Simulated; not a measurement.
The input, for the program:

```yaml
crystal:
  periodic: [false, false, false]
  atoms:
    - {symbol: O, position_ang: [0.000000, 0.000000, 0.000000]}
    - {symbol: Se, position_ang: [0.000000, 0.000000, 1.632800]}
basis:
  gaussian: {orbitals: def2-mTZVP}
total_charge: 1
correlation: {method: sc_nevpt2, electrons: outside_noble_gas, active_space: {window: {electrons: 5, orbitals: 5}}}
magnetization: {spin_polarized: true, initial_magnetization: 3}
```

```sh
$ dft run in.yaml --threads 1 --pin off --events-out ev --progress --plain --max-ram 2393MiB
```

(1) How does this run end?

Results:

(1) Refused. The input was made wrong on purpose (active space on unrestricted orbitals), so the run isn't a sound calculation of what was asked.
```
Error: invalid value for `correlation.active_space`: it starts from restricted Hartree–Fock orbitals; set hamiltonian.xc: hf without magnetization.spin_polarized
```

The run behind this (2 atoms in its input) lasted 0.06 s of wall time on one thread of AMD EPYC. The host was shared with other jobs. The program was a development build.
